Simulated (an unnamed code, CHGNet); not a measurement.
Voigt–Reuss–Hill bulk modulus (GPa) of solids drawn from the class of elemental solids other than molecular ones, at two levels: the machine-learned potential CHGNet-r²SCAN (trained on r²SCAN data), and PBE in the unnamed code (PAW).

```csv
solid,CHGNet-r²SCAN,PBE,shift (%)
hcp Co,225,212,-5.8
hcp Cd,45.7,40.3,-11.8
hcp Tl,24.3,26.2,+7.8
hcp Sc,53.4,54.3,+1.7
hcp Os,498,397,-20
hcp Y,19.3,41.0,+112
hcp Be,83.9,123,+47
hcp Zr,88.9,93.5,+5.2
hcp Mg,29.2,36.1,+24
white tin (β-Sn),25.8,47.4,+84
```

The shifts run from -20 % to +112 %, with a median of +6.5 %.

Over all 10 rows PBE is the larger in 7.

The unnamed code's runs of these crystals have no spin polarisation, but for hcp Co.

Density-functional runs with spin start from parallel moments for hcp Co.

Spin–orbit coupling is left out, also for the solids with elements from indium on (hcp Tl, hcp Os, white tin (β-Sn)); its size isn't shown.

Each level is taken at its own relaxed cell. CHGNet-r²SCAN's relaxation takes white tin far from its real shape: c ends nearly as long as a, where β-Sn has c only a little over half of a. Its value there is for this distorted cell, so the shift for tin isn't one of stiffness in the same structure. The unnamed code's density-functional and Hartree–Fock values are scalar-relativistic unless marked +SOC, with PAW data made under PBE.

The unnamed code is a first-principles code.
